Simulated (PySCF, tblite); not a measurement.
# C4H6O: protonation

Wanted: protonation for C4H6O (`OCC1C=C1`).

Computed with tblite 0.8.0 and PySCF 2.14.0 and routines of our own; the level stands in each step. Atoms count from 0.

## 1. The starting structure

11 atoms, charge 0, multiplicity 1; geometry from: start built from the parent or by distance geometry.

## 2. Geometry optimisation with GFN2-xTB

What the job is given:

```
{"job": {"kind": "relax", "xc": "GFN2-xTB", "basis": "xTB"}, "charge": 0, "multiplicity": 1}
O     -1.620000     0.389400    -0.500300
C     -1.067500    -0.442200     0.469500
C      0.451000    -0.496700     0.424800
C      1.223700     0.721600     0.401900
C      1.180500     0.020200    -0.674000
H     -1.222800     1.263600    -0.414000
H     -1.387000    -0.103600     1.468200
H     -1.448100    -1.448000     0.342500
H      0.858400    -1.342100     0.951500
H      1.574700     1.544800     0.968700
H      1.468000    -0.101500    -1.705900
```

On the command line:

```sh
> OMP_NUM_THREADS=1 python redox_run.py task.json out
```

One launch serves the whole session: the jobs run in the order shown.

What it wrote:

```text
step      E/eV     max force
  0    -423.55171    4.095
  1    -423.55678    4.897
  2    -423.72759    0.982
  3    -423.74591    0.332
  4    -423.75526    0.248
  5    -423.76269    0.156
  6    -423.76433    0.119
  7    -423.76671    0.096
  8    -423.76743    0.078
  9    -423.76812    0.066
 10    -423.76869    0.063
 11    -423.76915    0.052
 12    -423.76938    0.040
 13    -423.76956    0.047
 14    -423.76977    0.040
 15    -423.76999    0.040
 16    -423.77020    0.045
 17    -423.77042    0.046
 18    -423.77074    0.059
 19    -423.77119    0.065
 20    -423.77171    0.065
 21    -423.77209    0.047
 22    -423.77232    0.038
 23    -423.77250    0.031
 24    -423.77267    0.040
 25    -423.77284    0.039
 26    -423.77299    0.031
 27    -423.77314    0.030
 28    -423.77328    0.032
 29    -423.77343    0.032
 30    -423.77357    0.028
 31    -423.77373    0.039
 32    -423.77395    0.048
 33    -423.77424    0.064
 34    -423.77457    0.058
 35    -423.77486    0.049
 36    -423.77508    0.047
 37    -423.77529    0.046
 38    -423.77553    0.058
 39    -423.77573    0.048
 40    -423.77586    0.031
 41    -423.77597    0.033
 42    -423.77609    0.046
 43    -423.77629    0.057
 44    -423.77664    0.060
 45    -423.77708    0.053
 46    -423.77748    0.044
 47    -423.77777    0.040
 48    -423.77804    0.040
 49    -423.77832    0.048
 50    -423.77868    0.053
 51    -423.77902    0.059
 52    -423.77939    0.064
 53    -423.77967    0.069
 54    -423.77999    0.043
 55    -423.78017    0.032
 56    -423.78027    0.024
 57    -423.78034    0.028
 58    -423.78040    0.023
 59    -423.78046    0.021
 60    -423.78050    0.018
 61    -423.78054    0.022
 62    -423.78059    0.021
 63    -423.78063    0.019
 64    -423.78066    0.016
 65    -423.78069    0.016
 66    -423.78071    0.012
 67    -423.78072    0.009
```

Step by step: (not every step is listed)

| step | energy from step 0 (eV) | largest force (eV/Å) |
| --- | --- | --- |
| 0 | 0.0000 | 4.0951 |
| 1 | -0.0051 | 4.8968 |
| 2 | -0.1759 | 0.9822 |
| 3 | -0.1942 | 0.3316 |
| 4 | -0.2036 | 0.2480 |
| 5 | -0.2110 | 0.1556 |
| 6 | -0.2126 | 0.1186 |
| 7 | -0.2150 | 0.0955 |
| 8 | -0.2157 | 0.0783 |
| 13 | -0.2178 | 0.0467 |
| 18 | -0.2190 | 0.0587 |
| 23 | -0.2208 | 0.0315 |
| 28 | -0.2216 | 0.0316 |
| 33 | -0.2225 | 0.0641 |
| 38 | -0.2238 | 0.0582 |
| 43 | -0.2246 | 0.0569 |
| 48 | -0.2263 | 0.0400 |
| 53 | -0.2280 | 0.0685 |
| 58 | -0.2287 | 0.0227 |
| 62 | -0.2289 | 0.0215 |
| 63 | -0.2289 | 0.0187 |
| 64 | -0.2289 | 0.0165 |
| 65 | -0.2290 | 0.0164 |
| 66 | -0.2290 | 0.0116 |
| 67 | -0.2290 | 0.0094 |

Close pairs (by a distance rule), those that changed most:

| bond | before (Å) | after (Å) | change (Å) |
| --- | --- | --- | --- |
| C2–C4 | 1.417 | 1.498 | +0.082 |
| C2–C3 | 1.443 | 1.500 | +0.057 |
| C4–H10 | 1.078 | 1.062 | -0.016 |
| C3–C4 | 1.285 | 1.301 | +0.016 |
| O0–C1 | 1.392 | 1.406 | +0.014 |
| C2–H8 | 1.076 | 1.088 | +0.012 |
| C1–H7 | 1.083 | 1.094 | +0.011 |
| C3–H9 | 1.059 | 1.063 | +0.004 |

The final coordinates are the input of the step that follows.

## 3. Infrared spectrum with GFN2-xTB

What the job is given:

```
{"job": {"kind": "ir", "xc": "GFN2-xTB", "basis": "xTB"}, "charge": 0, "multiplicity": 1}
O     -1.602895     0.529828    -0.376632
C     -1.078631    -0.474884     0.455895
C      0.444380    -0.493069     0.486221
C      1.219291     0.777904     0.302276
C      1.230630    -0.042999    -0.707008
H     -1.169998     1.362164    -0.151810
H     -1.460733    -0.359444     1.483875
H     -1.458251    -1.419970     0.057045
H      0.839540    -1.278443     1.127159
H      1.517498     1.693908     0.751333
H      1.530019    -0.289655    -1.695350
```

What it wrote:

```text
mode    cm-1     km/mol
  1      76.7      2.79
  2     224.7      3.51
  3     274.5    130.38
  4     371.4     50.15
  5     601.4      6.09
  6     686.1      0.12
  7     755.5     25.75
  8     843.7      1.30
  9     891.3     15.67
 10     940.7     10.39
 11     948.0      7.01
 12     974.0      5.57
 13    1043.0     25.30
 14    1096.2     54.67
 15    1162.4     24.15
 16    1233.0     10.10
 17    1281.8     16.39
 18    1338.9     50.88
 19    1358.3     22.28
 20    1481.4      1.53
 21    1761.4     10.40
 22    2837.8     86.09
 23    2962.8     24.00
 24    2975.0     87.83
 25    3217.4      9.71
 26    3245.6      6.51
 27    3522.5      8.70
ZPE 227.920  H(298)-E 245.311  G(298)-E 153.433 kJ/mol  S 308.16 J/(mol K)
```

Which atoms move in the most intense modes:

| cm⁻¹ | km/mol | atoms |
| --- | --- | --- |
| 274 | 130.4 | H5 64 %, O0 11 % |
| 371 | 50.1 | H5 18 %, C2 16 %, C3 15 %, C4 10 % |
| 756 | 25.8 | H10 35 %, H9 32 %, C1 10 % |
| 1043 | 25.3 | H8 46 %, C2 18 %, H7 10 % |
| 1096 | 54.7 | C1 39 %, O0 30 %, H7 12 % |
| 1339 | 50.9 | H5 31 %, H7 24 %, C1 17 %, C2 12 % |
| 2838 | 86.1 | H6 92 % |
| 2975 | 87.8 | H8 88 % |

## 4. Geometry optimisation at PBE0-D3(BJ)/def2-SVP

The job, as its differences from that of step 3:

```diff
@@ -1,2 +1,2 @@
-{"job": {"kind": "ir", "xc": "GFN2-xTB", "basis": "xTB"}, "charge": 0, "multiplicity": 1}
+{"job": {"xc": "PBE0", "basis": "def2-SVP", "d3": "d3bj", "grid": 1, "kind": "geom"}, "charge": 0, "multiplicity": 1}
 O     -1.602895     0.529828    -0.376632
```

What it wrote:

```text
step   0  E = -230.71880868  max force = 0.020201
step   1  E = -230.72052504  max force = 0.004267
step   2  E = -230.72056667  max force = 0.001771
step   3  E = -230.72062463  max force = 0.001065
step   4  E = -230.72063035  max force = 0.000108
optimisation converged
```

It took 32 s on 1 thread of Intel Xeon at 2.50GHz, shared host; peak memory 0.42 GiB.

Step by step:

| step | energy from step 0 (eV) | largest force component (eV/Å) |
| --- | --- | --- |
| 0 | 0.0000 | 1.0388 |
| 1 | -0.0467 | 0.2194 |
| 2 | -0.0478 | 0.0911 |
| 3 | -0.0494 | 0.0548 |
| 4 | -0.0496 | 0.0056 |

Distances of close pairs at the start and the end, largest changes first:

| bond | before (Å) | after (Å) | change (Å) |
| --- | --- | --- | --- |
| C4–H10 | 1.062 | 1.087 | +0.026 |
| C3–H9 | 1.063 | 1.088 | +0.025 |
| C2–H8 | 1.088 | 1.104 | +0.016 |
| O0–C1 | 1.406 | 1.396 | -0.010 |
| C1–H7 | 1.094 | 1.103 | +0.010 |
| C1–H6 | 1.103 | 1.111 | +0.009 |
| C1–C2 | 1.523 | 1.520 | -0.004 |
| C2–C4 | 1.498 | 1.497 | -0.001 |

The final coordinates are the input of the step that follows.

| at the end point | value |
| --- | --- |
| point group (found at 0.08 Å tolerance) | C1 |
| rotational constants (GHz, main isotopes) | 10.778, 4.162, 3.763 |
| dipole moment (D) | 1.85 |

## 5. Harmonic vibrations (C₄H₆O): PBE0-D3(BJ)/def2-SVP

What the job is given:

```
{"job": {"xc": "PBE0", "basis": "def2-SVP", "d3": "d3bj", "grid": 2, "kind": "hessian"}, "charge": 0, "multiplicity": 1}
O     -1.610573     0.460042    -0.452484
C     -1.102336    -0.454238     0.472274
C      0.416798    -0.478609     0.506352
C      1.212948     0.783156     0.345439
C      1.207060    -0.019154    -0.678917
H     -1.072067     1.258704    -0.399937
H     -1.483161    -0.262937     1.498618
H     -1.475289    -1.451183     0.181350
H      0.818248    -1.285487     1.143292
H      1.561871     1.703748     0.808358
H      1.539805    -0.251992    -1.687544
```

What it wrote:

```text
coarse grid: 9152 points
cycle   1  E = -230.6091624485  dE =  7.212e-01  |g| = 5.924e-01  |ddm| = 3.483e+00
cycle   2  E = -230.5596588644  dE =  4.950e-02  |g| = 7.953e-01  |ddm| = 1.861e+00
cycle   3  E = -230.6794611035  dE = -1.198e-01  |g| = 6.873e-02  |ddm| = 1.189e+00
cycle   4  E = -230.6803094055  dE = -8.483e-04  |g| = 3.153e-02  |ddm| = 1.031e-01
cycle   5  E = -230.6805342527  dE = -2.248e-04  |g| = 1.128e-02  |ddm| = 4.088e-02
cycle   6  E = -230.6805619863  dE = -2.773e-05  |g| = 4.185e-03  |ddm| = 1.409e-02
cycle   7  E = -230.6805663311  dE = -4.345e-06  |g| = 6.152e-04  |ddm| = 4.520e-03
final grid: 88272 points
cycle   8  E = -230.7206171039  dE = -1.855e-05  |g| = 8.089e-03  |ddm| = 2.392e-02
cycle   9  E = -230.7206063580  dE =  1.075e-05  |g| = 1.100e-02  |ddm| = 2.124e-02
cycle  10  E = -230.7206317939  dE = -2.544e-05  |g| = 8.635e-04  |ddm| = 1.299e-02
cycle  11  E = -230.7206319698  dE = -1.759e-07  |g| = 1.185e-04  |ddm| = 1.047e-03
cycle  12  E = -230.7206319710  dE = -1.293e-09  |g| = 8.915e-05  |ddm| = 1.966e-04
cycle  13  E = -230.7206319730  dE = -1.967e-09  |g| = 1.856e-05  |ddm| = 9.817e-05
cycle  14  E = -230.7206319731  dE = -8.265e-11  |g| = 2.585e-06  |ddm| = 2.325e-05
converged SCF energy = -230.7206319731

mode    cm-1
  1     144.4
  2     214.2
  3     264.4
  4     379.4
  5     586.0
  6     715.7
  7     819.0
  8     870.1
  9     895.9
 10     939.5
 11     989.0
 12    1054.6
 13    1097.6
 14    1153.6
 15    1223.7
 16    1255.0
 17    1330.7
 18    1404.0
 19    1421.9
 20    1496.1
 21    1747.2
 22    2981.7
 23    3075.8
 24    3089.4
 25    3271.7
 26    3319.1
 27    3845.7
ZPE 236.773  H(298)-E 253.700  G(298)-E 162.716 kJ/mol  S 305.16 J/(mol K)
```

Wall time 4 min (1 thread of Intel Xeon at 2.50GHz, shared host); peak memory 1.6 GiB.

Zero-point energy 236.77 kJ/mol (xTB gave 227.92).

## 6. Single point (C₄H₆O): B3LYP-D3(BJ)/def2-TZVP

Geometry: PBE0-D3(BJ)/def2-SVP.

The job, as its differences from that of step 5:

```diff
@@ -1,2 +1,2 @@
-{"job": {"xc": "PBE0", "basis": "def2-SVP", "d3": "d3bj", "grid": 2, "kind": "hessian"}, "charge": 0, "multiplicity": 1}
+{"job": {"kind": "sp", "xc": "B3LYP", "basis": "def2-TZVP", "d3": "d3bj", "grid": 2}, "charge": 0, "multiplicity": 1}
 O     -1.610573     0.460042    -0.452484
```

What it wrote:

```text
coarse grid: 9152 points
cycle   1  E = -231.1656038666  dE =  7.331e-01  |g| = 7.033e-01  |ddm| = 2.466e+00
cycle   2  E = -231.0300861983  dE =  1.355e-01  |g| = 1.114e+00  |ddm| = 3.384e+00
cycle   3  E = -231.2588822991  dE = -2.288e-01  |g| = 1.053e-01  |ddm| = 2.639e+00
cycle   4  E = -231.2607471637  dE = -1.865e-03  |g| = 4.817e-02  |ddm| = 1.436e-01
cycle   5  E = -231.2612554355  dE = -5.083e-04  |g| = 1.610e-02  |ddm| = 5.995e-02
cycle   6  E = -231.2613068522  dE = -5.142e-05  |g| = 6.662e-03  |ddm| = 1.725e-02
cycle   7  E = -231.2613175774  dE = -1.073e-05  |g| = 1.009e-03  |ddm| = 6.106e-03
cycle   8  E = -231.2613177904  dE = -2.130e-07  |g| = 3.441e-04  |ddm| = 1.439e-03
final grid: 88272 points
cycle   9  E = -231.2563733134  dE = -5.120e-05  |g| = 4.965e-03  |ddm| = 7.678e-02
cycle  10  E = -231.2563704744  dE =  2.839e-06  |g| = 6.120e-03  |ddm| = 1.034e-02
cycle  11  E = -231.2563788944  dE = -8.420e-06  |g| = 8.783e-04  |ddm| = 7.012e-03
cycle  12  E = -231.2563790101  dE = -1.158e-07  |g| = 3.115e-04  |ddm| = 1.382e-03
cycle  13  E = -231.2563790289  dE = -1.874e-08  |g| = 5.458e-05  |ddm| = 3.919e-04
cycle  14  E = -231.2563790294  dE = -4.893e-10  |g| = 2.856e-05  |ddm| = 7.607e-05
converged SCF energy = -231.2563790294
```

It took 18 s on 1 thread of Intel Xeon at 2.50GHz, shared host; peak memory 0.63 GiB.

## 7. Relaxing the molecule with GFN2-xTB

This step treats C4H7O+, `OC[C@H]1[CH+]C1`.

What the job is given:

```
{"job": {"kind": "relax", "xc": "GFN2-xTB", "basis": "xTB"}, "charge": 1, "multiplicity": 1}
O     -1.594300     0.453900    -0.457800
C     -1.113100    -0.445600     0.449300
C      0.434200    -0.486200     0.509500
C      1.210500     0.797800     0.324800
C      1.203800    -0.023000    -0.667600
H     -1.083100     1.257000    -0.408700
H     -1.482700    -0.257100     1.487600
H     -1.463800    -1.442200     0.186400
H      0.827300    -1.292300     1.142100
H      1.552500     1.701100     0.813700
H      1.532900    -0.256000    -1.694400
H      0.856100     1.376100    -0.456300
```

What it wrote:

```text
step      E/eV     max force
  0    -423.03200    6.434
  1    -423.25722    6.013
  2    -423.61484    1.696
  3    -423.72192    1.223
  4    -423.90322    2.220
  5    -424.06441    1.953
  6    -424.15746    1.565
  7    -424.35914    1.451
  8    -424.42716    1.356
  9    -424.59091    1.109
 10    -424.67691    0.828
 11    -424.74014    1.135
 12    -424.77121    0.668
 13    -424.79814    0.551
 14    -424.81362    0.473
 15    -424.83532    0.674
 16    -424.85981    0.566
 17    -424.88346    0.493
 18    -424.91024    0.485
 19    -424.93801    0.568
 20    -424.95946    0.552
 21    -424.97238    0.273
 22    -424.97832    0.427
 23    -424.98372    0.238
 24    -424.98905    0.242
 25    -424.99430    0.172
 26    -424.99787    0.162
 27    -425.00259    0.226
 28    -425.00785    0.309
 29    -425.01674    0.373
 30    -425.02998    0.505
 31    -425.04795    0.721
 32    -425.06124    0.635
 33    -425.03490    1.852
 34    -425.08706    0.319
 35    -425.09506    0.188
 36    -425.10523    0.201
 37    -425.10878    0.192
 38    -425.11704    0.192
 39    -425.12363    0.238
 40    -425.13298    0.286
 41    -425.14106    0.233
 42    -425.14870    0.254
 43    -425.15536    0.202
 44    -425.16222    0.246
 45    -425.16898    0.262
 46    -425.17859    0.216
 47    -425.18470    0.207
 48    -425.19055    0.245
 49    -425.19423    0.216
 50    -425.19726    0.145
 51    -425.19924    0.086
 52    -425.20029    0.094
 53    -425.20085    0.080
 54    -425.20147    0.071
 55    -425.20234    0.079
 56    -425.20318    0.066
 57    -425.20371    0.051
 58    -425.20405    0.050
 59    -425.20445    0.052
 60    -425.20504    0.059
 61    -425.20565    0.064
 62    -425.20599    0.046
 63    -425.20610    0.022
 64    -425.20614    0.019
 65    -425.20618    0.015
 66    -425.20622    0.023
 67    -425.20625    0.020
 68    -425.20627    0.009
```

Relaxation path: (not every step is listed)

| step | energy from step 0 (eV) | largest force (eV/Å) |
| --- | --- | --- |
| 0 | 0.0000 | 6.4341 |
| 1 | -0.2252 | 6.0130 |
| 2 | -0.5828 | 1.6965 |
| 3 | -0.6899 | 1.2235 |
| 4 | -0.8712 | 2.2198 |
| 5 | -1.0324 | 1.9531 |
| 6 | -1.1255 | 1.5649 |
| 7 | -1.3271 | 1.4513 |
| 8 | -1.3952 | 1.3563 |
| 13 | -1.7661 | 0.5506 |
| 18 | -1.8782 | 0.4851 |
| 23 | -1.9517 | 0.2379 |
| 28 | -1.9759 | 0.3088 |
| 33 | -2.0029 | 1.8517 |
| 38 | -2.0850 | 0.1922 |
| 43 | -2.1234 | 0.2022 |
| 48 | -2.1585 | 0.2446 |
| 53 | -2.1689 | 0.0802 |
| 58 | -2.1721 | 0.0495 |
| 63 | -2.1741 | 0.0217 |
| 64 | -2.1741 | 0.0188 |
| 65 | -2.1742 | 0.0153 |
| 66 | -2.1742 | 0.0230 |
| 67 | -2.1743 | 0.0195 |
| 68 | -2.1743 | 0.0094 |

Close pairs (by a distance rule), those that changed most:

| bond | before (Å) | after (Å) | change (Å) |
| --- | --- | --- | --- |
| C3–C4 | 1.288 | 1.384 | +0.097 |
| C3–H11 | 1.034 | 1.116 | +0.081 |
| C2–C3 | 1.512 | 1.590 | +0.078 |
| C2–C4 | 1.481 | 1.416 | -0.065 |
| C4–H10 | 1.103 | 1.072 | -0.032 |
| C1–H6 | 1.118 | 1.092 | -0.026 |
| O0–C1 | 1.365 | 1.384 | +0.019 |
| O0–H5 | 0.953 | 0.967 | +0.013 |

The end geometry stands in the next job.

## 8. Vibrational analysis with GFN2-xTB

What the job is given:

```
{"job": {"kind": "ir", "xc": "GFN2-xTB", "basis": "xTB"}, "charge": 1, "multiplicity": 1}
O     -1.405158     0.813039    -0.347921
C     -1.057833    -0.345459     0.324774
C      0.485678    -0.460146     0.446800
C      1.174803     0.905011     0.012378
C      1.415312    -0.307859    -0.610353
H     -1.999469     1.377224     0.164793
H     -1.491137    -0.407579     1.325489
H     -1.376874    -1.218274    -0.260464
H      0.761349    -1.141024     1.247836
H      1.959547     1.539985     0.406627
H      2.142156    -0.851587    -1.179897
H      0.271839     1.480161    -0.301500
```

What it wrote:

```text
mode    cm-1     km/mol
  1     102.9     11.47
  2     243.7     30.37
  3     323.0     79.16
  4     363.3     27.84
  5     514.6     64.82
  6     589.3      5.09
  7     720.8     61.00
  8     809.5     18.68
  9     842.3     27.29
 10     890.8     43.16
 11     955.5      7.82
 12     966.1     26.75
 13    1000.5     58.48
 14    1017.9      9.32
 15    1075.9    122.59
 16    1149.1     67.20
 17    1184.4      4.97
 18    1207.7      3.38
 19    1240.7     55.81
 20    1291.9     77.04
 21    1321.4     36.26
 22    1427.3      8.73
 23    1526.7     25.57
 24    2624.6    280.52
 25    2913.0      8.38
 26    2981.3      5.30
 27    3004.1     12.76
 28    3031.9     36.17
 29    3146.3     67.00
 30    3489.6    144.25
ZPE 250.954  H(298)-E 268.568  G(298)-E 176.540 kJ/mol  S 308.66 J/(mol K)
```

Which atoms move in the most intense modes:

| cm⁻¹ | km/mol | atoms |
| --- | --- | --- |
| 323 | 79.2 | H5 38 %, O0 28 % |
| 515 | 64.8 | H9 18 %, C4 17 %, C3 15 %, H5 14 % |
| 1076 | 122.6 | H8 30 %, C1 25 %, O0 21 % |
| 1149 | 67.2 | H7 38 %, H5 30 %, H6 21 % |
| 1292 | 77.0 | H11 33 %, H6 18 %, H9 17 % |
| 2625 | 280.5 | H11 93 % |
| 3146 | 67.0 | H10 90 % |
| 3490 | 144.2 | H5 94 % |

## 9. Optimising the geometry at PBE0-D3(BJ)/def2-SVP

This step treats C4H7O+, `OC[C@H]1[CH+]C1`.

The job, as its differences from that of step 8:

```diff
@@ -1,2 +1,2 @@
-{"job": {"kind": "ir", "xc": "GFN2-xTB", "basis": "xTB"}, "charge": 1, "multiplicity": 1}
+{"job": {"xc": "PBE0", "basis": "def2-SVP", "d3": "d3bj", "grid": 1, "kind": "geom"}, "charge": 1, "multiplicity": 1}
 O     -1.405158     0.813039    -0.347921
```

What it wrote:

```text
step   0  E = -231.03316164  max force = 0.022618
step   1  E = -231.03936040  max force = 0.013261
step   2  E = -231.04479313  max force = 0.027337
step   3  E = -231.04885241  max force = 0.039669
step   4  E = -231.05912015  max force = 0.041465
step   5  E = -231.05357936  max force = 0.048037
step   6  E = -231.06705246  max force = 0.031973
step   7  E = -231.06182619  max force = 0.085375
step   8  E = -231.07446838  max force = 0.020868
step   9  E = -231.07145261  max force = 0.055619
step  10  E = -231.07809076  max force = 0.013251
step  11  E = -231.07786238  max force = 0.023192
step  12  E = -231.07982979  max force = 0.015429
step  13  E = -231.08090147  max force = 0.010364
step  14  E = -231.08121315  max force = 0.012077
step  15  E = -231.08113298  max force = 0.013369
step  16  E = -231.08202049  max force = 0.011455
step  17  E = -231.08253160  max force = 0.009687
step  18  E = -231.08270184  max force = 0.003709
step  19  E = -231.08295026  max force = 0.006485
step  20  E = -231.08312924  max force = 0.002009
step  21  E = -231.08321907  max force = 0.001355
step  22  E = -231.08328188  max force = 0.000970
step  23  E = -231.08331344  max force = 0.001044
step  24  E = -231.08332128  max force = 0.001000
step  25  E = -231.08332495  max force = 0.000470
step  26  E = -231.08332696  max force = 0.000173
optimisation converged
```

It took 3.4 min on 1 thread of Intel Xeon at 2.50GHz, shared host; peak memory 0.46 GiB.

Relaxation path: (the energy doesn't fall at every step)

| step | energy from step 0 (eV) | largest force component (eV/Å) |
| --- | --- | --- |
| 0 | 0.0000 | 1.1631 |
| 1 | -0.1687 | 0.6819 |
| 2 | -0.3165 | 1.4057 |
| 3 | -0.4270 | 2.0399 |
| 4 | -0.7064 | 2.1322 |
| 5 | -0.5556 | 2.4702 |
| 6 | -0.9222 | 1.6441 |
| 7 | -0.7800 | 4.3902 |
| 8 | -1.1240 | 1.0731 |
| 9 | -1.0420 | 2.8600 |
| 10 | -1.2226 | 0.6814 |
| 11 | -1.2164 | 1.1926 |
| 12 | -1.2699 | 0.7934 |
| 13 | -1.2991 | 0.5329 |
| 14 | -1.3075 | 0.6210 |
| 15 | -1.3054 | 0.6875 |
| 16 | -1.3295 | 0.5890 |
| 17 | -1.3434 | 0.4981 |
| 18 | -1.3481 | 0.1907 |
| 19 | -1.3548 | 0.3335 |
| 20 | -1.3597 | 0.1033 |
| 21 | -1.3621 | 0.0697 |
| 22 | -1.3638 | 0.0499 |
| 23 | -1.3647 | 0.0537 |
| 24 | -1.3649 | 0.0514 |
| 25 | -1.3650 | 0.0242 |
| 26 | -1.3651 | 0.0089 |

Distances of close pairs at the start and the end, largest changes first:

| bond | before (Å) | after (Å) | change (Å) |
| --- | --- | --- | --- |
| C2–C3 | 1.590 | 2.437 | +0.847 |
| C1–C2 | 1.553 | 1.452 | -0.100 |
| C1–H6 | 1.092 | 1.120 | +0.028 |
| C3–H11 | 1.116 | 1.093 | -0.023 |
| C1–H7 | 1.098 | 1.121 | +0.022 |
| C4–H10 | 1.072 | 1.094 | +0.022 |
| C2–C4 | 1.416 | 1.399 | -0.017 |
| O0–C1 | 1.384 | 1.369 | -0.015 |

The next job starts from the end point, and lists it.

| at the end point | value |
| --- | --- |
| point group (found at 0.08 Å tolerance) | Cs |
| rotational constants (GHz, main isotopes) | 8.943, 4.234, 2.924 |

(Part 1 of 3 ends here.)
